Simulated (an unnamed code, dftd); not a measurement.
Reaction: CH3S (SMILES C[S], doublet) → CH3S (SMILES [CH2]S, doublet)
Each species at its own B3LYP-D3(BJ)/def2-TZVP minimum (unnamed code).

Wanted: isomerisation energy (0 K, harmonic B3LYP-D3(BJ) zero-point energies), in kJ/mol. Radicals and triplets start from unrestricted determinants; spin-orbit coupling is neglected. Correlated methods leave the cores frozen. Rows without X2C or -DK are non-relativistic. CBS(X,Y): correlation extrapolated as X^-3, Hartree-Fock from the larger set (Q,5: extrapolated as (X+1)exp(-9√X)). A bracket is a step between two methods taken in the basis named. The functionals are non-relativistic, so their misses hold any scalar relativity. '+ core + X2C': CCSD(T) terms for core correlation (cc-pwCVTZ, 1s frozen past Ne) and scalar relativity (cc-pVTZ-DK).

| level | program | isomerisation energy (kJ/mol) | difference against the last row |
|---|---|---|---|
| PBE0-D3(BJ)/def2-TZVPD | unnamed code + dftd3 | 28.9 | -1.8 |
| MP2/aug-cc-pV(D+d)Z | unnamed code | 39.6 | 8.9 |
| MP2/cc-pV(5+d)Z | unnamed code | 34.4 | 3.7 |
| CCSD(T)/cc-pV(T+d)Z | unnamed code | 36.9 | 6.2 |
| CCSDT(Q)/aug-cc-pV(D+d)Z | unnamed code | 35.7 | 5.0 |
| CCSDT(Q)/cc-pV(D+d)Z | unnamed code | 40.1 | 9.4 |
| CCSD(T)/CBS(cc-pV(Q+d)Z,cc-pV(5+d)Z) + [CCSDT(Q) - CCSD(T)]/cc-pV(D+d)Z + core + X2C | unnamed code | 30.7 | 0.0 |
